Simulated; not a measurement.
Mulliken charges of `N#COCF` from B3LYP/def2-TZVPP (PBE0-D4/def2-TZVP geometry).

| atom | x (Å) | y (Å) | z (Å) | charge (e) |
| --- | --- | --- | --- | --- |
| N1 | -1.266 | 2.021 | 0.781 | -0.061 |
| C2 | -0.388 | 1.348 | 0.455 | 0.029 |
| O3 | 0.605 | 0.617 | 0.095 | -0.202 |
| C4 | 0.253 | -0.730 | -0.254 | 0.163 |
| F5 | 1.405 | -1.326 | -0.575 | -0.187 |
| H6 | -0.415 | -0.711 | -1.118 | 0.129 |
| H7 | -0.194 | -1.218 | 0.616 | 0.129 |

Q: By hand: the dipole of these point charges (1 e Å = 4.8032 D).

A: Σ q r = (-0.356, -0.329, -0.052) e Å, of length 0.488 e Å = 2.34 D.

Q: How does the dipole of the full density compare? (An estimate is asked.)

A: Computed: (0.108, -0.610, -0.201) e Å, 3.13 D; the point charges give 0.75 times that, at 57° from its direction.

Point charges leave out the atoms' own dipoles, such as those of lone pairs, and Mulliken's split depends on the basis, so the two needn't agree.

B3LYP here is the variant with VWN-RPA as its local correlation; programs differ in this.

Wall-clock times of runs on this molecule (7 atoms): PBE0-D4/def2-TZVPP single point, 1.7 s; PBE0-D4/def2-TZVP relaxation, 17 s. They ran on 2 threads of AMD EPYC 7R13. The hosts were shared, so the times are rough. The program was a development build.
